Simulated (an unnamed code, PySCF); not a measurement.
CH4 (SMILES C) and C2H4 (SMILES C=C) are pulled apart as rigid monomers along the line of their centres of mass, from the B3LYP-D3(BJ)/def2-TZVP minimum. Starting geometry (charge 0, multiplicity 1):
```xyz
11

C     -0.02385     0.00879    -0.10416
H     -0.36699     1.00581    -0.37762
H      0.89607     0.08771     0.47345
H     -0.78793    -0.48644     0.49343
H      0.16272    -0.57005    -1.00766
C      0.23866    -0.63170     3.72224
C     -0.19825     0.61677     3.65190
H      0.41552    -1.12096     4.67249
H      0.43768    -1.21528     2.83176
H     -0.37437     1.10457     2.70118
H     -0.39739     1.20132     4.54201
```

Interaction energies with rigid monomers; basis-set methods are counterpoise corrected unless marked otherwise.

Cores are frozen in the correlated methods. Rows in 3-21G, 6-31G* carry no dispersion term and start afresh at each structure (6-31G* with six Cartesian d functions). MP2/6-31G* freezes PySCF's default core.

Codes used: the unnamed code with Gaussian orbitals; PySCF for 3-21G rows, 6-31G* rows.

```tsv
C1···H10 (Å)	HF/3-21G (no counterpoise) (meV)	wB97M-V/def2-TZVPPD (meV)	MP2/6-31G* (no counterpoise) (meV)	MP2/aug-cc-pVDZ (meV)	SCS-MP2/aug-cc-pVTZ (meV)
2.75	42.8	-23.5	1.4	-10.9	-2.8
3.03	3.2	-32.4	-20.0	(withheld)	-22.0
3.46	-8.3	-24.8	-18.7	-24.2	-19.5
4.18	(withheld)	-10.8	-7.5	-10.6	-8.5
5.35	-0.4	-2.8	-1.5	-2.7	-2.2
```

### Question
What belongs in the gaps?

### Answer

- 4.18, HF/3-21G (no counterpoise) (meV): -3.1
- 3.03, MP2/aug-cc-pVDZ (meV): -29.1
